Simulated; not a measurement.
## Cm, dhcp: geometry optimisation

Level of theory: DFT, LDA (PW92), plane waves (420 eV) with PAW, scalar-relativistic. (PAW data from PBE, frozen cores regenerated.)

k-point mesh 10×10×3, Fermi-Dirac smearing 0.05 eV, starting moments 7.00 ×4 μB. The volume is held at 100.0 % of the element's usual volume; shape and atoms relax.

Starting structure:

```yaml
crystal:
  lattice:
    - [3.4877456949, 0.0, 0.0]
    - [-1.7438728475, 3.0204763737, 0.0]
    - [0.0, 0.0, 11.3909774396]
  atoms:
    - { symbol: Cm, position: [0.0, 0.0, 0.0], spin: 7.0 }
    - { symbol: Cm, position: [0.0, 0.0, 0.5], spin: 7.0 }
    - { symbol: Cm, position: [0.3333333333, 0.6666666667, 0.25], spin: 7.0 }
    - { symbol: Cm, position: [0.6666666667, 0.3333333333, 0.75], spin: 7.0 }
hamiltonian:
  xc: lda
  pseudopotentials:
    kind: paw
    paw:
      Cm: "pseudopotentials/Cm.paw"
basis:
  ecutwfc: 420
  fft_grid_basis: typed
kpoints:
  mp_grid: { grid: [10, 10, 3], shift: [0, 0, 0] }
magnetization:
  spin_polarized: true
scf:
  occupations: { method: fermi_dirac, width: 0.05 }
relax:
  max_steps: 60
  f_tol: 0.01
  cell: { fix: [volume] }
```

What cell and pressure does it end with?

P6_3/mmc (spin ignored) with a = 3.499 Å, c = 11.316 Å (c/a = 3.234), at -5.5 GPa.

How much energy does the relaxation gain?

0.4 meV per atom.

Path of the relaxation (the plane waves are chosen anew near the end, which can shift the energy a little):

| step | E − E(final) (meV/atom) | V (Å³/atom) | P (GPa) | max force (eV/Å) |
| --- | --- | --- | --- | --- |
| 0 | 0.40 | 30.000 | -5.51 | 0.000 |
| 1 | 0.01 | 30.000 | -5.52 | 0.000 |
| 2 | 0.00 | 30.000 | -5.52 | 0.000 |
| 3 | 0.00 | 30.000 | -5.52 | 0.000 |

Which magnetic state does it end in?

ferromagnetic, net 6.90 μB per atom; moments 6.74 ×2, 6.72 ×2 μB.

The f occupation was not exhaustively searched.

Run time: the run behind this (4 atoms in its input) took 41 s of wall time on 4 threads (processor not recorded). The program was a development build.
